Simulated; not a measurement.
Input:

Input:
```yaml
crystal:
  periodic: [false, false, false]
  atoms:
    - {symbol: N, position_ang: [0.01897899, -0.01288529, 0.27831998]}
    - {symbol: H, position_ang: [0.01483478, 0.94293412, -0.05591176]}
    - {symbol: H, position_ang: [0.82734393, -0.47430336, -0.12080300]}
    - {symbol: H, position_ang: [-0.80716340, -0.46980574, -0.08778722]}
basis:
  gaussian:
    orbitals: def2-TZVP
hamiltonian:
  xc: b3lyp
  dispersion: d3bj
relax: {f_tol: 0.002, max_steps: 150}
```

### Question
What final total energy does it print?

### Answer
-56.58690 Eh (B3LYP-D3(BJ)/def2-TZVP). The basis has 49 functions.
